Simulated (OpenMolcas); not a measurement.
# A workflow on CH6BN (SMILES CBN)

We compute a series of 9 runs (UHF/cc-pVDZ, CASSCF(2,2)/cc-pVDZ, CASPT2(2,2)/cc-pVDZ, CASPT2[IPEA 0](2,2)/cc-pVDZ, SC-NEVPT2(2,2)/cc-pVDZ, PC-NEVPT2(2,2)/cc-pVDZ, MC-PDFT[tPBE](2,2)/cc-pVDZ, MC-PDFT[ftPBE](2,2)/cc-pVDZ, and more) of CH6BN. 

The calculation is run with OpenMolcas 26.06.

## 1. The molecule

CH6BN has 9 atoms, charge 0, and is taken as a singlet. SMILES: `CBN`. The C1–H5 distance was set to 2.410 Å, away from the relaxed value. At this shape a bond of the SMILES string is far longer than usual.

Bond lengths: C1–B2 1.568 Å, B2–N3 1.392 Å, C1–H4 1.096 Å, C1–H6 1.094 Å, B2–H7 1.202 Å, N3–H8 1.005 Å, N3–H9 1.007 Å. Angles: C1–B2–N3 122.0°, C1–B2–H7 121.0°, N3–B2–H7 117.0°, B2–C1–H4 110.3°, B2–C1–H6 114.3°, B2–N3–H8 123.2°, B2–N3–H9 123.1°, H4–C1–H6 108.0°, H8–N3–H9 113.7°.

## 2. A single-point energy at UHF/cc-pVDZ (run 1)

Input file struct.xyz:

```xyz
9

C     -1.194147    -0.363715    -0.153494
B     -0.069447    -1.404315     0.180606
N      0.063953    -1.964215     1.447506
H     -1.820747    -0.730615    -0.973794
H     -0.224600     1.692200    -0.954300
H     -1.848747    -0.122515     0.689106
H      0.719953    -1.754215    -0.655994
H      0.777353    -2.632415     1.681706
H     -0.545647    -1.737815     2.216006
```

Input file step1.inp:

```
&GATEWAY
 BASLIB
 $CurrDir
 COORD
 struct.xyz
 BASIS
 cc-pVDZ
 GROUP
 NoSym

&SEWARD

&SCF
 UHF
 SCRAMBLE
 0.25
 PRORBITALS
 1 1
```

The basis set cc-pVDZ is read from a file made from the Basis Set Exchange's data (not shown).

The run is started by

```bash
$ export MOLCAS_MEM=1860
$ pymolcas step1.inp > step1.log
```

What it wrote, cut to the lines that bear on the results:

```text
--- Start Module: gateway ---
[...]
--- Stop Module: gateway /rc=_RC_ALL_IS_WELL_ ---
--- Start Module: seward ---
[...]
      Basis functions           72
--- Stop Module: seward /rc=_RC_ALL_IS_WELL_ ---
[...]
--- Start Module: scf ---
[...]
       Convergence after  19 Iterations
[...]
::    Total SCF energy                               -120.4191037572
[...]
      Total spin, S                                     0.5707027228
[...]
      Total electronic charge=   24.000000
      Total            charge=   -0.000000
[...]
      Dipole Moment (debye):
      Origin of the operator (angstrom)=   -0.3986   -1.2229    0.5210
                   X= -3.3822E-01               Y= -1.1317E+00               Z=  1.7669E+00           Total=  2.1253E+00
      Quadrupole Moment (debye*angstrom):
[...]
--- Stop Module: scf /rc=_RC_ALL_IS_WELL_ ---
[...]
```

Run time: 5.4 s. Hardware: 1 thread of Arm Neoverse V1, shared host; peak memory 0.42 GiB.

## 3. A single-point energy at CASSCF(2,2)/cc-pVDZ (run 2)

struct.xyz is that of step 2.

Input file step2.inp:

```
* CH6BN CASSCF

&GATEWAY
 BasLib = $CurrDir
 Coord = struct.xyz
 Basis = cc-pVDZ
 Group = NoSym

&SEWARD

&RASSCF
 FileOrb = $CurrDir/step1.UnaOrb
 Spin = 1
 Nactel = 2 0 0
 Inactive = 11
 Ras2 = 2
 OrbListing = NoCore
 OrbAppear = Compact
```

The basis set cc-pVDZ is read from a file made from the Basis Set Exchange's data (not shown).

The run is started by

```bash
$ export MOLCAS_MEM=1860
$ pymolcas step2.inp > step2.log
```

What it wrote, cut to the lines that bear on the results:

```text
--- Start Module: gateway ---
[...]
--- Stop Module: gateway /rc=_RC_ALL_IS_WELL_ ---
--- Start Module: seward ---
[...]
      Basis functions           72
--- Stop Module: seward /rc=_RC_ALL_IS_WELL_ ---
[...]
--- Start Module: rasscf ---
[...]
      Number of active orbitals                  2
[...]
      Spin quantum number                      0.0
[...]
      Active orbitals                            2
[...]
      Number of CSFs                             3
[...]
      Number of root(s) required                 1
[...]
      Convergence after  9 iterations
[...]
      printout of CI-coefficients larger than  0.05 for root  1
      energy=    -120.431226
      conf/sym  11     Coeff  Weight
             1  20  -0.89316 0.79773
             3  02   0.44974 0.20227
      Natural orbitals and occupation numbers for root  1
      sym 1:   1.595461   0.404539
      ************************************************************************************************************************
      *                                                    Final results                                                     *
[...]
::    RASSCF root number  1 Total energy:   -120.43122557
[...]
      Total electronic charge=   24.000000
      Total            charge=   -0.000000
[...]
      Dipole Moment (debye):
      Origin of the operator (angstrom)=   -0.3986   -1.2229    0.5210
                   X= -3.9561E-01               Y= -1.3131E+00               Z=  1.8326E+00           Total=  2.2889E+00
      Quadrupole Moment (debye*angstrom):
[...]
--- Stop Module: rasscf /rc=_RC_ALL_IS_WELL_ ---
[...]
```

Wall time 4.5 s (1 thread of Arm Neoverse V1, shared host); peak memory 0.42 GiB.

Runs 3 to 6 aren't shown in full; the table further down has their settings and results.

## 4. A single-point energy at MC-PDFT[tPBE](2,2)/cc-pVDZ (run 7)

struct.xyz is that of step 3.

Input file step7.inp:

```
* CH6BN MC-PDFT

&GATEWAY
  BASLIB
  $CurrDir
  COORD
  struct.xyz
  BASIS
  cc-pVDZ
  GROUP
  NoSym

&SEWARD

&RASSCF
  FILEORB
  $CurrDir/step2.RasOrb
  SPIN
  1
  NACTEL
  2 0 0
  INACTIVE
  11
  RAS2
  2
  ORBLISTING
  NoCore
  ORBAPPEAR
  Compact

&MCPDFT
  KSDFT
  T:PBE
```

The basis set cc-pVDZ is read from a file made from the Basis Set Exchange's data (not shown).

The run is started by

```bash
$ export MOLCAS_MEM=1860
$ pymolcas step7.inp > step7.log
```

What it wrote, cut to the lines that bear on the results:

```text
--- Start Module: gateway ---
[...]
--- Stop Module: gateway /rc=_RC_ALL_IS_WELL_ ---
[...]
      Basis functions           72
[...]
--- Start Module: rasscf ---
[...]
      Number of active orbitals                  2
[...]
      Spin quantum number                      0.0
[...]
      Active orbitals                            2
[...]
      Number of CSFs                             3
[...]
      Number of root(s) required                 1
[...]
      Convergence after  4 iterations
[...]
      printout of CI-coefficients larger than  0.05 for root  1
      energy=    -120.431226
      conf/sym  11     Coeff  Weight
             1  20  -0.89316 0.79773
             3  02   0.44975 0.20227
      Natural orbitals and occupation numbers for root  1
      sym 1:   1.595457   0.404543
      ************************************************************************************************************************
      *                                                    Final results                                                     *
[...]
::    RASSCF root number  1 Total energy:   -120.43122558
[...]
      Total electronic charge=   24.000000
      Total            charge=   -0.000000
[...]
      Dipole Moment (debye):
      Origin of the operator (angstrom)=   -0.3986   -1.2229    0.5210
                   X= -3.9561E-01               Y= -1.3131E+00               Z=  1.8325E+00           Total=  2.2888E+00
      Quadrupole Moment (debye*angstrom):
[...]
--- Stop Module: rasscf /rc=_RC_ALL_IS_WELL_ ---
[...]
--- Start Module: mcpdft ---
[...]
 ###    WARNING: Deprecation warning: KSDF should be replaced                ###
 ###    with FUNC keyword                                                    ###
 ###############################################################################
[...]
::    MCPDFT root number  1 Total energy:   -121.01553679
--- Stop Module: mcpdft /rc=_RC_ALL_IS_WELL_ ---
[...]
```

Wall time 4.8 s (1 thread of Arm Neoverse V1, shared host); peak memory 0.42 GiB.

Run 8 isn't shown in full; the table further down has it.

## 5. A single-point energy at MRCI(2,2)/cc-pVDZ (run 9)

struct.xyz is that of step 4.

Input file step9.inp:

```
* CH6BN MRCI

&gateway
  baslib
  $CurrDir
  coord
  struct.xyz
  basis
  cc-pVDZ
  group
  NoSym

&seward

&rasscf
  fileorb
  $CurrDir/step2.RasOrb
  spin
  1
  nactel
  2 0 0
  inactive
  11
  ras2
  2
  orblisting
  NoCore
  orbappear
  Compact

&motra
  lumorb
  frozen
  3

&guga
  electrons
  18
  spin
  1
  inactive
  8
  active
  2
  ciall
  1

&mrci
  sdci
```

The basis set cc-pVDZ is read from a file made from the Basis Set Exchange's data (not shown).

The run is started by

```bash
$ export MOLCAS_MEM=1860
$ pymolcas step9.inp > step9.log
```

What it wrote, cut to the lines that bear on the results:

```text
--- Start Module: gateway ---
[...]
--- Stop Module: gateway /rc=_RC_ALL_IS_WELL_ ---
[...]
      Basis functions           72
[...]
      Number of active orbitals                  2
[...]
      Spin quantum number                      0.0
[...]
      Active orbitals                            2
[...]
      Number of CSFs                             3
[...]
      Number of root(s) required                 1
[...]
      Convergence after  4 iterations
[...]
      printout of CI-coefficients larger than  0.05 for root  1
      energy=    -120.431226
      conf/sym  11     Coeff  Weight
             1  20  -0.89316 0.79773
             3  02   0.44975 0.20227
      Natural orbitals and occupation numbers for root  1
      sym 1:   1.595457   0.404543
      ************************************************************************************************************************
      *                                                    Final results                                                     *
[...]
::    RASSCF root number  1 Total energy:   -120.43122558
[...]
      Dipole Moment (debye):
      Origin of the operator (angstrom)=   -0.3986   -1.2229    0.5210
                   X= -3.9561E-01               Y= -1.3131E+00               Z=  1.8325E+00           Total=  2.2888E+00
      Quadrupole Moment (debye*angstrom):
[...]
      *** WARNING: Default frozen orbitals is overwritten by user input.
      *** Default values:   3
[...]
--- Start Module: guga ---
[...]
--- Stop Module: guga /rc=_RC_ALL_IS_WELL_ ---
--- Start Module: mrci ---
[...]
       (But an ACPF correction will be computed)
       USE THE DEFAULT ACPF G-VALUE GFAC=  0.11111111111111110
[...]
                      CI ENERGY:  -120.80498558
[...]
                ACPF CORRECTION:    -0.04175987
[...]
      Total electronic charge=   24.000000
      Total            charge=    0.000000
[...]
     ACPF CORRECTION:     -0.04175987
[...]
  CI State   1     Total energy:   -120.80498558     QDav:     -0.04764527     QACPF:     -0.04175987
[...]
--- Stop Module: mrci /rc=_RC_ALL_IS_WELL_ ---
[...]
```

It took 16 s on 1 thread of Arm Neoverse V1, shared host; peak memory 0.42 GiB.

## 6. Overview of the runs

| run | level | scramble | active rule | energy (Eh) | dipole moment (D) of the reference | wall time |
| --- | --- | --- | --- | --- | --- | --- |
| 1 | UHF/cc-pVDZ | 0.25 | – | -120.419104 | 2.13 | 5.4 s |
| 2 | CASSCF(2,2)/cc-pVDZ | – | uhf natural orbitals | -120.431226 | 2.29 | 4.5 s |
| 3 | CASPT2(2,2)/cc-pVDZ | – | uhf natural orbitals | -120.811155 | 2.29 | 4.2 s |
| 4 | CASPT2[IPEA 0](2,2)/cc-pVDZ | – | uhf natural orbitals | -120.813362 | 2.29 | 4.2 s |
| 5 | SC-NEVPT2(2,2)/cc-pVDZ | – | uhf natural orbitals | -120.808769 | 2.29 | 4.2 s |
| 6 | PC-NEVPT2(2,2)/cc-pVDZ | – | uhf natural orbitals | -120.808832 | 2.29 | 4.2 s |
| 7 | MC-PDFT[tPBE](2,2)/cc-pVDZ | – | uhf natural orbitals | -121.015537 | 2.29 | 4.8 s |
| 8 | MC-PDFT[ftPBE](2,2)/cc-pVDZ | – | uhf natural orbitals | -121.072294 | 2.29 | 5.1 s |
| 9 | MRCI(2,2)/cc-pVDZ | – | uhf natural orbitals | -120.804986 | 2.29 | 16 s |

## 7. Summary of results

| quantity | value |
| --- | --- |
| run 9, MRCI(2,2)/cc-pVDZ: total energy | -120.80499 Eh |
| run 9, MRCI(2,2)/cc-pVDZ: dipole moment (CASSCF density) | 2.29 D |

**Reading.** Below the UHF energy at the same shape and in the same basis (cc-pVDZ): CASSCF(2,2) -12.1 mEh; CASPT2(2,2) -392.1 mEh; CASPT2[IPEA 0](2,2) -394.3 mEh; SC-NEVPT2(2,2) -389.7 mEh; PC-NEVPT2(2,2) -389.7 mEh; MRCI(2,2) -385.9 mEh. Active-space methods hold only the correlation inside their space unless a perturbation or CI step follows. Spin contamination of the reference: run 1 ⟨S²⟩ = 0.90. Where it is this large, the reference is a mixture of spin states, and values that rest on it are in doubt. All runs together took 53 s, the longest 16 s.
